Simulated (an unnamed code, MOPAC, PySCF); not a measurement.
Complex: H2O (SMILES O) (first 3 atoms) with CH4 (SMILES C); geometry from B3LYP-D3(BJ)/def2-TZVP, rigid monomers moved along the line of their centres of mass till H3···C4 is 2.49 Å.
(charge 0, multiplicity 1):
```xyz
8

O     -0.1179     0.4764    -0.5500
H      0.7118     0.0254    -0.3627
H     -0.4437     0.7588     0.3109
C     -0.0178    -0.0664     2.6185
H      0.9903     0.2476     2.3496
H     -0.6814     0.7984     2.6187
H     -0.3785    -0.8075     1.9064
H     -0.0034    -0.5024     3.6160
```

Interaction energies are E(AB) − E(A) − E(B) at the monomers' geometry in the complex; basis-set methods are counterpoise corrected. Rows marked so take none.

Frozen-core correlation. CBS(a, b) extrapolates the correlation energy as X⁻³ and adds the Hartree–Fock energy of set b. Rows in 3-21G, 6-31G* carry no dispersion term and start afresh at each structure (6-31G* with six Cartesian d functions). MP2/6-31G* freezes PySCF's default core. The state that AM1, PM6 reach isn't checked.

Codes used: unnamed code (Gaussian basis) for Hartree–Fock, density functionals and correlated methods; MOPAC for AM1, PM6 (differences of heats of formation); PySCF for 3-21G rows, 6-31G* rows, the dispersion terms.

Other levels give for the interaction energy: PBE/def2-TZVPPD 0.6; B3LYP/def2-TZVPPD 3.5; B3LYP-D3(BJ)/def2-TZVPPD -1.0; wB97M-V/def2-TZVPPD -1.1; CCSD(T)/CBS(aug-cc-pVDZ, aug-cc-pVTZ) -1.6 kJ/mol.

**Question.** What do these common cheap choices give for the same quantity: AM1, PM6, HF/3-21G (no counterpoise), HF/6-31G*, B3LYP/3-21G (no counterpoise), B3LYP/6-31G*, MP2/6-31G*, MP2/6-31G* (no counterpoise)?

**Answer.** AM1 -3.9; PM6 -2.4; HF/3-21G (no counterpoise) -1.7; HF/6-31G* 6.4; B3LYP/3-21G (no counterpoise) -7.8; B3LYP/6-31G* 3.5; MP2/6-31G* 4.7; MP2/6-31G* (no counterpoise) -2.4 kJ/mol. They span -7.8 to 6.4 kJ/mol.

The unnamed code is a quantum-chemistry and plane-wave program.
